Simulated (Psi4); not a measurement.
**M06-2X/6-31G(d) (spherical functions) run of C2H6O2 (ethylene glycol)**

Aim: the energy change on altering one bond length of C2H6O2 (ethylene glycol) at M06-2X/6-31G* (spherical functions), from 2 runs. 

Program for the calculation: Psi4 1.11.

3 further runs of the same task are left out: 2 that didn't finish, 1 set aside as unsound or not needed.

## 1. The structure to begin with

The species is C2H6O2 (10 atoms), meant as a singlet with charge 0. SMILES: `OCCO`. Geometry: relaxed at PBE0-D4/def2-TZVP. This is one conformer, not always the lowest.

Bond lengths: O1–C2 1.405 Å, C2–C3 1.511 Å, C3–O4 1.418 Å, O1–H5 0.964 Å, C2–H6 1.103 Å, C2–H7 1.094 Å, C3–H8 1.098 Å, C3–H9 1.092 Å, O4–H10 0.961 Å. Some angles: O1–C2–C3 111.3°, C2–C3–O4 110.8°, O1–C2–H6 110.9°, O1–C2–H7 107.6°, C3–C2–H6 109.4°, C3–C2–H7 110.1°, C2–O1–H5 106.3°, C2–C3–H8 110.6°, C2–C3–H9 109.7°, O4–C3–H8 111.6°.

## 2. Energy and forces at M06-2X/6-31G(d) (spherical functions)

c2h6o2.py

```python
import psi4

psi4.set_memory('2200 MB')
psi4.set_num_threads(1)
psi4.set_output_file('psi4.out', False)

mol = psi4.geometry("""
0 1
O      1.594740     0.477540    -0.358550
C      0.467310     0.567480     0.474870
C     -0.466910    -0.601430     0.262960
O     -0.861020    -0.691060    -1.096370
H      1.272180     0.189190    -1.220010
H     -0.078840     1.509510     0.299070
H      0.820990     0.583590     1.509640
H     -1.334450    -0.528250     0.931350
H      0.055390    -1.535640     0.481230
H     -1.469390     0.029060    -1.284180
units angstrom
symmetry c1
no_reorient
no_com
""")

psi4.set_options({
    'puream': True,
    'e_convergence': 1e-09,
    'd_convergence': 1e-08,
    'scf_type': 'pk',
    'dft_radial_points': 99,
    'dft_spherical_points': 590,
})

result = psi4.gradient("m06-2x/6-31G*")
print('gradient / Eh bohr^-1')
print(result.np.round(6))
```

Launch:

```console
$ python c2h6o2.py
```

psi4.out:

```text
[...]
  Running in c1 symmetry.
[...]
  Nuclear repulsion =  133.970475283770668
[...]
  Multiplicity = 1
[...]
  Nalpha       = 17
  Nbeta        = 17
[...]
    Number of basis functions: 68
[...]
   @RKS iter   1:  -229.97018870803905   -3.90611e-01   8.93070e-03 ADIIS/DIIS
[...]
   @RKS iter  12:  -230.13483179012019   -8.24230e-13   2.99209e-09 DIIS
[...]
    Orbital Energies [Eh]
    ---------------------
    Doubly Occupied:
       1A    -19.644476     2A    -19.621098     3A    -10.588914
       4A    -10.582627     5A     -1.160006     6A     -1.128519
       7A     -0.835318     8A     -0.715373     9A     -0.598384
      10A     -0.574448    11A     -0.539233    12A     -0.511852
      13A     -0.470847    14A     -0.415606    15A     -0.406270
      16A     -0.364428    17A     -0.331310
[...]
  @RKS Final Energy:  -230.13483179012019
   => Energetics <=
    Nuclear Repulsion Energy =            133.9704752837706678
    One-Electron Energy =                -579.1990008690340801
    Two-Electron Energy =                 229.6616820538969250
    DFT Exchange-Correlation Energy =     -14.5679882587536866
    Empirical Dispersion Energy =           0.0000000000000000
    VV10 Nonlocal Energy =                  0.0000000000000000
    Total Energy =                       -230.1348317901201881
[...]
 Multipole Moments:
 ------------------------------------------------------------------------------------
     Multipole            Electronic (a.u.)      Nuclear  (a.u.)        Total (a.u.)
 ------------------------------------------------------------------------------------
 L = 1.  Multiply by 2.5417464519 to convert [e a0] to [Debye]
 Dipole X            :        -10.5939334            9.7094884           -0.8844450
 Dipole Y            :          3.4194560           -3.1452602            0.2741958
 Dipole Z            :         12.4544697          -12.2743003            0.1801694
 Magnitude           :                                                    0.9433384
[...]
  -Total Gradient:
     Atom            X                  Y                   Z
    ------   -----------------  -----------------  -----------------
       1       -0.003078391120    -0.000587126538    -0.004765535833
       2       -0.002309180958    -0.003638816436    -0.000534781159
       3        0.003034579584     0.002992043911    -0.000618502098
       4       -0.005849241159     0.004607842277     0.000448350014
       5        0.003341691737     0.002037030380     0.005427652589
       6        0.000932977346    -0.000579367081     0.000101629606
       7       -0.000449651687    -0.000273143389    -0.000503942477
       8        0.000841281331     0.000354655361    -0.000486947637
       9       -0.000573892704     0.000421557802     0.000109969813
      10        0.004105813960    -0.005306753771     0.000831341713
[...]
```

The script printed:

```text
gradient / Eh bohr^-1
[[-0.003078 -0.000587 -0.004766]
 [-0.002309 -0.003639 -0.000535]
 [ 0.003035  0.002992 -0.000619]
 [-0.005849  0.004608  0.000448]
 [ 0.003342  0.002037  0.005428]
 [ 0.000933 -0.000579  0.000102]
 [-0.00045  -0.000273 -0.000504]
 [ 0.000841  0.000355 -0.000487]
 [-0.000574  0.000422  0.00011 ]
 [ 0.004106 -0.005307  0.000831]]
```

Wall time 34 s (1 thread of Intel Xeon Platinum 8488C (Sapphire Rapids), shared host); peak memory 1.5 GiB.

## 3. The distorted shape: a single-point energy at M06-2X/6-31G(d) (spherical functions)

calc.dat

```
memory 2200 mb

molecule molecule1 {
  0 1
  O
  C 1 r2
  C 2 r3 1 a3
  O 3 r4 2 a4 1 d4
  H 1 r5 2 a5 3 d5
  H 2 r6 1 a6 5 d6
  H 2 r7 6 a7 1 d7
  H 3 r8 2 a8 7 d8
  H 3 r9 8 a9 2 d9
  H 4 r10 3 a10 9 d10

  r2 = 1.404912
  r3 = 1.511299
  a3 = 111.30741
  r4 = 2.1272
  a4 = 110.79802
  d4 = -56.66016
  r5 = 0.964004
  a5 = 106.30485
  d5 = 41.90361
  r6 = 1.102999
  a6 = 110.94553
  d6 = -80.17164
  r7 = 1.093663
  a7 = 107.35836
  d7 = 117.33749
  r8 = 1.0976
  a8 = 110.58739
  d8 = 59.77529
  r9 = 1.092331
  a9 = 108.25637
  d9 = 120.26411
  r10 = 0.961228
  a10 = 108.41044
  d10 = 169.09999
  symmetry c1
  no_reorient
  no_com
}

set puream true
set e_convergence 1e-09
set d_convergence 1e-08
set scf_type pk
set dft_radial_points 99
set dft_spherical_points 590

energy_value, wavefunction = energy("m06-2x/6-31G*", return_wfn=True)
oeprop(wavefunction, "WIBERG_LOWDIN_INDICES", "LOWDIN_CHARGES", "DIPOLE", title="M06-2X")
```

Launch:

```console
$ psi4 calc.dat calc.out -n 1
```

calc.out:

```text
[...]
  Running in c1 symmetry.
[...]
  Nuclear repulsion =  121.762650718125627
[...]
  Multiplicity = 1
[...]
  Nalpha       = 17
  Nbeta        = 17
[...]
    Number of basis functions: 68
[...]
   @RKS iter   1:  -229.81031536985623   -8.11469e-01   1.01202e-02 ADIIS/DIIS
[...]
   @RKS iter  14:  -230.02118349588147   -2.52953e-12   2.91393e-09 DIIS
[...]
    Orbital Energies [Eh]
    ---------------------
    Doubly Occupied:
       1A    -19.630273     2A    -19.629878     3A    -10.633690
       4A    -10.607881     5A     -1.147079     6A     -1.041404
       7A     -0.864093     8A     -0.718917     9A     -0.588079
      10A     -0.544796    11A     -0.522938    12A     -0.491737
      13A     -0.468590    14A     -0.414244    15A     -0.360884
      16A     -0.349439    17A     -0.344159
[...]
  @RKS Final Energy:  -230.02118349588147
   => Energetics <=
    Nuclear Repulsion Energy =            121.7626507181256272
    One-Electron Energy =                -554.8980982299748348
    Two-Electron Energy =                 217.5963022082535190
    DFT Exchange-Correlation Energy =     -14.4820381922858097
    Empirical Dispersion Energy =           0.0000000000000000
    VV10 Nonlocal Energy =                  0.0000000000000000
    Total Energy =                       -230.0211834958814734
[...]
 Multipole Moments:
 ------------------------------------------------------------------------------------
     Multipole            Electronic (a.u.)      Nuclear  (a.u.)        Total (a.u.)
 ------------------------------------------------------------------------------------
 L = 1.  Multiply by 2.5417464519 to convert [e a0] to [Debye]
 Dipole X            :         -0.4939436            0.5875420            0.0935984
 Dipole Y            :         -0.3827400            0.8347639            0.4520238
 Dipole Z            :         -1.6415480            2.6685527            1.0270047
 Magnitude           :                                                    1.1259773
[...]
```

Run time: 33 s. Hardware: 1 thread of Intel Xeon Platinum 8488C (Sapphire Rapids), shared host; peak memory 1.5 GiB.

## 4. What came out

At M06-2X/6-31G* (spherical functions):

| quantity | value |
| --- | --- |
| first shape: total energy | -230.13483 Eh |
| first shape: dipole moment | 2.40 D |
| first shape: HOMO energy | -9.02 eV |
| first shape: LUMO energy | 2.94 eV |
| first shape: HOMO–LUMO gap | 11.95 eV |
| first shape: largest force on an atom | 0.384 eV/Å |
| distorted shape: total energy | -230.02118 Eh |
| distorted shape: dipole moment | 2.86 D |
| distorted shape: HOMO energy | -9.37 eV |
| distorted shape: LUMO energy | -1.03 eV |
| distorted shape: HOMO–LUMO gap | 8.34 eV |
| energy change with the C3–O4 bond stretched from 1.418 to 2.127 Å | 3.093 eV |

**Reading.** With the C3–O4 bond stretched from 1.418 to 2.127 Å the energy rises by 3.09 eV (298 kJ/mol). The first shape isn't relaxed at this level, so the change isn't measured from a minimum. The largest force (first shape) is 0.38 eV/Å: the shape isn't a stationary point for this species at this level.
